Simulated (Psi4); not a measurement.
# A workflow on CH2BCl (SMILES B[C]Cl), part 2 of 2

Psi4 1.11.

## 4. The doublet cation: a geometry optimisation at U-r2SCAN/cc-pVDZ (density fitting) (run 3)

ch2bcl.xyz reads:

```xyz
5
CH2BCl
B      0.416520     0.176715    -0.465363
C     -0.497017     0.387720     0.723608
Cl    -1.468064    -0.632319     1.637143
H      0.539731    -0.932457    -0.930798
H      1.003583     1.122313    -0.925990
```

calc.py reads:

```python
import psi4

psi4.set_memory('1600 MB')
psi4.set_num_threads(1)
psi4.core.set_output_file('ch2bcl.out', False)

with open('ch2bcl.xyz') as f:
    atoms = ''.join(f.readlines()[2:])
geom = psi4.geometry('1 2\n' + atoms + 'symmetry c1')

options = {'basis': 'cc-pVDZ', 'reference': 'uks'}
psi4.set_options(options)

result = psi4.optimize('R2SCAN')
print(f'R2SCAN energy: {result:.10f} Eh')
print(geom.to_string(dtype='xyz', units='Angstrom'))
```

Run with:

```
$ python calc.py
```

ch2bcl.out:

```text
gradient() will perform analytic gradient computation.

   => Loading Basis Set <=

    Name: CC-PVDZ
    Role: ORBITAL
    Keyword: BASIS

         ---------------------------------------------------------
                                   SCF
                              UKS Reference
                        1 Threads,   1525 MiB Core
         ---------------------------------------------------------

  ==> Geometry <==

    Molecular point group: c1
    Full point group: C1

    Geometry (in Angstrom), charge = 1, multiplicity = 2:

       Center              X                  Y                   Z               Mass
    ------------   -----------------  -----------------  -----------------  -----------------
         B            1.269270192197     0.432107671621    -1.447758841344    11.009305360000
         C            0.355733192197     0.643112671621    -0.258787841344    12.000000000000
         CL          -0.615313807803    -0.376926328379     0.654747158656    34.968852682000
         H            1.392481192197    -0.677064328379    -1.913193841344     1.007825032230
         H            1.856333192197     1.377705671621    -1.908385841344     1.007825032230

  Running in c1 symmetry.

  Rotational constants: A =      2.97641  B =      0.18156  C =      0.17112 [cm^-1]
  Rotational constants: A =  89230.45788  B =   5442.99790  C =   5130.06729 [MHz]
  Nuclear repulsion =   70.302520987942557

  Charge       = 1
  Multiplicity = 2
  Electrons    = 29
  Nalpha       = 15
  Nbeta        = 14

  ==> Algorithm <==

  SCF Algorithm Type is DF.
  DIIS enabled.
  MOM disabled.
  Fractional occupation disabled.
  Guess Type is SAD.
  Energy threshold   = 1.00e-08
  Density threshold  = 1.00e-08
  Integral threshold = 1.00e-12

  ==> Primary Basis <==

  Basis Set: CC-PVDZ
    Blend: CC-PVDZ
    Number of shells: 26
    Number of basis functions: 56
    Number of Cartesian functions: 59
    Spherical Harmonics?: true
    Max angular momentum: 2

  ==> DFT Potential <==

   => LibXC <=

    Version 7.1.2

   => Composite Functional: R2SCAN <=

    r2SCAN Meta-GGA XC Functional  (0.1021/acs.jpclett.0c02405)

    Deriv               =              1
    GGA                 =           TRUE
    Meta                =           TRUE

    Exchange Hybrid     =          FALSE
    MP2 Hybrid          =          FALSE

   => Exchange Functionals <=

    1.0000   XC_MGGA_X_R2SCAN

   => Correlation Functionals <=

    1.0000   XC_MGGA_C_R2SCAN

   => LibXC Density Thresholds  <==

    XC_MGGA_C_R2SCAN:  1.00E-15
    XC_MGGA_X_R2SCAN:  1.00E-11

   => Molecular Quadrature <=

    Radial Scheme          =       TREUTLER
    Pruning Scheme         =           NONE
    Nuclear Scheme         =       TREUTLER

    Blocking Scheme        =         OCTREE
    BS radius alpha        =              1
    Pruning alpha          =              1
    Radial Points          =             75
    Spherical Points       =            302
    Total Points           =         107567
    Total Blocks           =            864
    Max Points             =            255
    Max Functions          =             56
    Weights Tolerance      =       1.00E-15

   => Loading Basis Set <=

    Name: (CC-PVDZ AUX)
    Role: JKFIT
    Keyword: DF_BASIS_SCF

  ==> Integral Setup <==

  DFHelper Memory: AOs need 0.008 GiB; user supplied 0.716 GiB.
  SCF_SUBTYPE=INCORE selected. In-core MEM_DF algorithm will be used.
  Using in-core AOs.

  ==> MemDFJK: Density-Fitted J/K Matrices <==

    J tasked:                   Yes
    K tasked:                    No
    wK tasked:                   No
    Memory [MiB]:               733
    Algorithm:                 Core
    Schwarz Cutoff:           1E-12
    Mask sparsity (%):       0.0000
    Fitting Condition:        1E-10

   => Auxiliary Basis Set <=

  Basis Set: (CC-PVDZ AUX)
    Blend: CC-PVDZ-JKFIT
    Number of shells: 102
    Number of basis functions: 298
    Number of Cartesian functions: 342
    Spherical Harmonics?: true
    Max angular momentum: 3

  Cached 100.0% of DFT collocation blocks in 0.401 [GiB].

  Minimum eigenvalue in the overlap matrix is 9.5819165338E-03.
  Reciprocal condition number of the overlap matrix is 2.3100712112E-03.
    Using symmetric orthogonalization.

  ==> Pre-Iterations <==

  SCF Guess: Superposition of Atomic Densities via on-the-fly atomic UHF (no occupation information).

   -------------------------
    Irrep   Nso     Nmo
   -------------------------
     A         56      56
   -------------------------
    Total      56      56
   -------------------------

  ==> Iterations <==

                           Total Energy        Delta E     RMS |[F,P]|

[... 1 line left out ...]
   @DF-UKS iter   1:  -523.45621607391411    2.84617e-01   1.20986e-02 ADIIS/DIIS
[... 13 lines left out ...]
   @DF-UKS iter  15:  -523.80988448667392   -1.77693e-10   6.80590e-08 DIIS
[... 66 lines left out ...]
    Two-Electron Energy =                 294.7680289967103135
[... 298 lines left out ...]
                           Total Energy        Delta E     RMS |[F,P]|
[... 14 lines left out ...]
   @DF-UKS iter  13:  -523.83814941209630   -1.13687e-12   2.62150e-09 DIIS
[... 31 lines left out ...]
    VV10 Nonlocal Energy =                  0.0000000000000000
[... 220 lines left out ...]
   @DF-UKS iter   2:  -523.84748186858008    1.51847e-03   1.20114e-03 ADIIS/DIIS
[... 21 lines left out ...]
   @S^2 Observed:                7.552369036E-01
[... 46 lines left out ...]
 Dipole Z            :          2.2885020           -2.8548207           -0.5663186
[... 214 lines left out ...]
   @DF-UKS iter   6:  -523.85113732841933   -4.38143e-07   1.16451e-06 DIIS
[... 31 lines left out ...]
    Nuclear Repulsion Energy =             72.4074124425895036
[... 220 lines left out ...]
   @DF-UKS iter   1:  -523.85120731041570   -3.31155e-04   6.46744e-05 DIIS
[... 21 lines left out ...]
   @S   Expected:                5.000000000E-01
[... 88 lines left out ...]
    Weights Tolerance      =       1.00E-15
[... 155 lines left out ...]
   @DF-UKS iter   7:  -523.85123987119084   -4.48756e-09   2.70908e-07 DIIS
[... 31 lines left out ...]
    Two-Electron Energy =                 296.6938316558714064
[... 219 lines left out ...]
                           Total Energy        Delta E     RMS |[F,P]|
[... 22 lines left out ...]
   @S^2 Expected:                7.500000000E-01
[... 46 lines left out ...]
 Dipole Y            :         -0.3313155            0.4237472            0.0924317
[... 197 lines left out ...]
   @DF-UKS iter   5:  -523.85145071307920   -4.62603e-08   3.05338e-06 DIIS
[... 31 lines left out ...]
    Nuclear Repulsion Energy =             72.3779998522359591
[... 131 lines left out ...]
	  Convergence Criteria     1.00e-06 *    3.00e-04 *             o    1.20e-03 *             o
[... 108 lines left out ...]
  Energy and wave function converged.
[... 31 lines left out ...]
    Total Energy =                       -523.8515056252552995
[... 220 lines left out ...]
   @DF-UKS iter   3:  -523.85158729009413   -2.45411e-05   3.84691e-05 DIIS
[... 22 lines left out ...]
    Final Occupation by Irrep:
[... 135 lines left out ...]
	Measures of convergence in internal coordinates in au.
[... 107 lines left out ...]
   @DF-UKS iter   9:  -523.85159001230420   -1.93268e-12   5.76800e-09 DIIS
[... 31 lines left out ...]
    VV10 Nonlocal Energy =                  0.0000000000000000
[... 194 lines left out ...]
   @S   Observed:                5.000000000E-01
[... 135 lines left out ...]
	                                 ==> Convergence Check <==
[... 100 lines left out ...]
   @S^2 Expected:                7.500000000E-01
[... 46 lines left out ...]
 Dipole Y            :         -0.3293919            0.4174125            0.0880207
[... 181 lines left out ...]
   @DF-UKS iter   6:  -523.85153915996182   -6.82121e-13   4.17985e-09 DIIS
[... 31 lines left out ...]
    VV10 Nonlocal Energy =                  0.0000000000000000
[... 204 lines left out ...]
   @DF-UKS iter   3:  -523.85154023834218   -3.26759e-09   1.55530e-07 DIIS
[... 31 lines left out ...]
    Two-Electron Energy =                 296.8604368339964594
[... 204 lines left out ...]
   @DF-UKS iter   0:  -523.85148299753610   -5.23851e+02   2.51336e-06
[... 28 lines left out ...]
  @DF-UKS Final Energy:  -523.85154130235821
[... 133 lines left out ...]
	   Step    Total Energy     Delta E     Max Force     RMS Force      Max Disp      RMS Disp
[... 111 lines left out ...]
   @S^2 Observed:                7.554045036E-01
[... 46 lines left out ...]
 Dipole Z            :          2.3081863           -2.9051226           -0.5969363
[... 197 lines left out ...]
   @DF-UKS iter   6:  -523.85154338737073   -7.95808e-13   4.06207e-09 DIIS
[... 31 lines left out ...]
    VV10 Nonlocal Energy =                  0.0000000000000000
[... 220 lines left out ...]
   @DF-UKS iter   2:  -523.85154440575616    2.04079e-09   1.08836e-06 DIIS
[... 31 lines left out ...]
    One-Electron Energy =                -855.2976988359672532
[... 203 lines left out ...]
                           Total Energy        Delta E     RMS |[F,P]|
[... 58 lines left out ...]
    Final Occupation by Irrep:
[... 6 lines left out ...]
  @DF-UKS Final Energy:  -523.85154541649854

   => Energetics <=

    Nuclear Repulsion Energy =             72.5880079547043806
    One-Electron Energy =                -855.2947437849519474
    Two-Electron Energy =                 296.8530495833579153
    DFT Exchange-Correlation Energy =     -37.9978591696088799
    Empirical Dispersion Energy =           0.0000000000000000
    VV10 Nonlocal Energy =                  0.0000000000000000
    Total Energy =                       -523.8515454164985385

  UHF NO Occupations:
  HONO-2 :   13  A 1.9992395
  HONO-1 :   14  A 1.9990244
  HONO-0 :   15  A 1.0000000
  LUNO+0 :   16  A 0.0009756
  LUNO+1 :   17  A 0.0007605
  LUNO+2 :   18  A 0.0005726
  LUNO+3 :   19  A 0.0003005

Computation Completed

Properties will be evaluated at   0.000000,   0.000000,   0.000000 [a0]

Properties computed using the SCF density matrix

 Multipole Moments:

 ------------------------------------------------------------------------------------
     Multipole            Electronic (a.u.)      Nuclear  (a.u.)        Total (a.u.)
 ------------------------------------------------------------------------------------

 L = 1.  Multiply by 2.5417464519 to convert [e a0] to [Debye]
 Dipole X            :         -1.9635513            2.4589412            0.4953899
 Dipole Y            :         -0.3291755            0.4171738            0.0879983
 Dipole Z            :          2.3081212           -2.9053543           -0.5972331
 Magnitude           :                                                    0.7809239

 ------------------------------------------------------------------------------------

	total time  =          6 seconds =       0.10 minutes

         ------------------------------------------------------------
                                   SCF GRAD
         ------------------------------------------------------------

  ==> Geometry <==

    Molecular point group: c1
    Full point group: C1

    Geometry (in Angstrom), charge = 1, multiplicity = 2:

       Center              X                  Y                   Z               Mass
    ------------   -----------------  -----------------  -----------------  -----------------
         B            1.296314997489     0.207022631700    -1.553092645905    11.009305360000
         C            0.375011377293     0.051875171344    -0.430695058515    12.000000000000
         CL          -0.632608352712    -0.099085072806     0.750493367904    34.968852682000
         H            1.595046954296    -0.765838639108    -2.186442854907     1.007825032230
         H            1.728867422345     1.324679579739    -1.759758122988     1.007825032230

  Nuclear repulsion =   72.588007954704381

   => Molecular Quadrature <=

    Radial Scheme          =       TREUTLER
    Pruning Scheme         =           NONE
    Nuclear Scheme         =       TREUTLER

    Blocking Scheme        =         OCTREE
    BS radius alpha        =              1
    Pruning alpha          =              1
    Radial Points          =             75
    Spherical Points       =            302
    Total Points           =         107519
    Total Blocks           =            880
    Max Points             =            255
    Max Functions          =             56
    Weights Tolerance      =       1.00E-15

  -Total Gradient:
     Atom            X                  Y                   Z
    ------   -----------------  -----------------  -----------------
       1       -0.001455983801    -0.005958842457    -0.001743313342
       2       -0.001579784937    -0.000383126031     0.002780955413
       3        0.003454256140     0.000500613704    -0.004307084743
       4       -0.001047415303     0.002891246542     0.002675045118
       5        0.001180046121     0.002983275731     0.000000914396

	total time  =          1 seconds =       0.02 minutes

    			-----------------------------------------

    			 OPTKING 3.0: for geometry optimizations

    			        with contributions from

    			-----------------------------------------

	                            ===> Fragment 1 <==

	 Z (Atomic Numbers)          Masses                          Geom
	       5.000000            11.009305          2.44968032  0.39121608 -2.93491975
	       6.000000            12.000000          0.70866880  0.09802987 -0.81389570
	      17.000000            34.968853         -1.19545653 -0.18724365  1.41822692
	       1.000000             1.007825          3.01420190 -1.44722528 -4.13177818
	       1.000000             1.007825          3.26708594  2.50328161 -3.32546090

	 - Coordinate -           - BOHR/RAD -       - ANG/DEG -
	 R(1,2)           =         2.759678           1.460359
	 R(1,4)           =         2.265176           1.198679
	 R(1,5)           =         2.298150           1.216129
[... 5 lines of this table left out ...]
	 l(1,2,3)         =         3.141593         180.000000

	        --- Internal Coordinate Step in ANG or DEG, aJ/ANG or AJ/DEG ---
	-------------------------------------------------------------------------------
	           Coordinate      Previous         Force          Change          New
	           ----------      --------        ------          ------        ------
	               R(1,2)       1.46036        0.01685        0.00002       1.46038
	               R(1,4)       1.19868        0.03383        0.00005       1.19873
	               R(1,5)       1.21613       -0.02551       -0.00003       1.21610
[... 5 lines of this table left out ...]
	             l(1,2,3)     180.00000       -0.00002        0.00214     180.00214
	-------------------------------------------------------------------------------

	                                 ==> Convergence Check <==

	Measures of convergence in internal coordinates in au.

	Criteria marked as inactive (o), active & met (*), and active & unmet ( ).

	----------------------------------------------------------------------------------------------
	   Step    Total Energy     Delta E     Max Force     RMS Force      Max Disp      RMS Disp
	----------------------------------------------------------------------------------------------
	  Convergence Criteria     1.00e-06 *    3.00e-04 *             o    1.20e-03 *             o
	----------------------------------------------------------------------------------------------
	    46    -523.85154542   -1.01e-06      3.07e-02      1.75e-02 o    9.71e-05 *    5.08e-05 o  ~
	----------------------------------------------------------------------------------------------

Next Geometry in Ang
	Fragment 1 (Ang)

	    B   1.2963225811   0.2070436171  -1.5530945736
	    C   0.3750061694   0.0519078273  -0.4306831679
	   Cl  -0.6326413703  -0.0991050353   0.7505304243
	    H   1.5950705921  -0.7658554129  -2.1864764503
	    H   1.7288744265   1.3246626747  -1.7597715469

    Structure for next step:
    Molecular point group: c1
    Full point group: C1

    Geometry (in Angstrom), charge = 1, multiplicity = 2:

    B            1.296340961536     0.207045435634    -1.553117407550
    C            0.375024549785     0.051909645819    -0.430706001837
    CL          -0.632622989917    -0.099103216731     0.750507590299
    H            1.595088972554    -0.765853594408    -2.186499284224
    H            1.728892806882     1.324664493195    -1.759794380859

PsiException: Could not converge geometry optimization in 50 iterations.

[set-up sections that repeat, and orbital energies of the middle runs, are left out above]
```

Run time: 6.9 min. Hardware: 1 thread of Intel Xeon Platinum 8375C at 2.90GHz (Ice Lake), shared host; peak memory 0.71 GiB.

The iterations ended before the threshold was met.

## 5. What came out

This closing draws on all 2 parts.

```
                                                   quantity                      value
           run 1, U-r2SCAN/cc-pVDZ: total energy at the end              -524.16352 Eh
                     run 1, U-r2SCAN/cc-pVDZ: dipole moment                     0.51 D
run 1, U-r2SCAN/cc-pVDZ: HOMO energy (highest over α and β)                   -6.20 eV
 run 1, U-r2SCAN/cc-pVDZ: LUMO energy (lowest over α and β)                   -4.22 eV
                              run 1, U-r2SCAN/cc-pVDZ: ⟨S²⟩                      2.009
                        doublet cation, run 2: total energy              -523.80988 Eh
  doublet cation, run 2: HOMO energy (highest over α and β)                  -13.81 eV
   doublet cation, run 2: LUMO energy (lowest over α and β)                  -12.84 eV
                                doublet cation, run 2: ⟨S²⟩                      0.763
                                      doublet cation, run 3  no result (not converged)
```

What this shows: The optimisation (run 1, U-r2SCAN/cc-pVDZ) took 7 steps and changed the energy by -0.098 eV. 1 of the 3 runs did not end normally.
